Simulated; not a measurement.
What a trial cell of CsGeCl₃ relaxes into

Method: DFT PBE, scalar-relativistic, plane waves, PAW. Cutoff 420 eV, Γ-centred k mesh, Gaussian smearing, no spin polarisation in the final step.

CsGeCl₃ was placed on the cubic perovskite structure type (Pm-3m, No. 221), with Cs in place of Sr, Ge in place of Ti, Cl in place of O, at a guessed volume.

```
CELL_PARAMETERS angstrom
5.41507 0.00000 0.00000
0.00000 5.41507 0.00000
0.00000 0.00000 5.41507
ATOMIC_POSITIONS crystal
Cs 0.00000 0.00000 0.00000
Ge 0.50000 0.50000 0.50000
Cl 0.00000 0.50000 0.50000
Cl 0.50000 0.00000 0.50000
Cl 0.50000 0.50000 0.00000
```

Cell and atoms relax at zero pressure; the relaxation can't lower the symmetry of the start.

Formation energies are uncorrected and refer to the elements' standard structures at the same level (Cl₂ as a molecule).

Problem. What does it relax into?

Solution. It keeps Pm-3m (No. 221). The result still has the cubic perovskite structure. Conventional cell: a = 5.340 Å. Around Cs lie 12 Cl at 3.78 Å; Ge has 6 Cl at 2.67 Å; Cl has 2 Ge at 2.67 Å.

Space group Pm-3m (No. 221). a = 5.340 Å, b = 5.340 Å, c = 5.340 Å, α = 90.00°, β = 90.00°, γ = 90.00°
```tsv
atom	site	symmetry	x	y	z
Cs	1a	m-3m	0.0000	0.0000	0.0000
Ge	1b	m-3m	0.5000	0.5000	0.5000
Cl	3c	4/mm.m	0.0000	0.5000	0.5000
```

Problem. What are its volume, energy, density and gap?

Solution. The volume per atom is 30.46 Å³, the density is 3.40 g/cm³ and the energy over the elements is -1.374 eV/atom. The gap on the 6×6×6 mesh is 1.07 eV.

The final run used a 6×6×6 mesh on its 5-atom cell and 0.02 eV smearing. A later test with randomly moved atoms lowered the energy by 32 meV/atom on a coarse mesh, so it isn't stable against such moves and is likely a saddle point held by symmetry. 

Symmetry holds off the tilts and polar distortions that many cubic perovskites undergo.

Cost: 5 runs of about 3.8 core-minutes in all, on Arm Neoverse V1 (shared hosts).